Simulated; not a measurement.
Input:
A basis named .json is the Basis Set Exchange file of that set.

Input:
```yaml
crystal:
  periodic: [false, false, false]
  atoms:
    - {symbol: F, position_ang: [-0.02225252, 1.11779558, -0.29098290]}
    - {symbol: O, position_ang: [0.18529947, -0.00260891, 0.50398691]}
    - {symbol: F, position_ang: [-0.07464433, -1.11750055, -0.28329124]}
    - {symbol: H, position_ang: [-0.61032413, 0.01821598, 1.13657204]}
basis:
  gaussian:
    orbitals: cc-pwCVTZ.json
total_charge: 1
magnetization: {spin_polarized: false}
correlation: {method: ccsd_t, electrons: outside_noble_gas}
```

Q: Which total energy does the run end on?

A: -274.55556 Eh (CCSD(T)/cc-pwCVTZ). The run takes very roughly 21 core-seconds.

It need not be the lowest isomer of its formula.
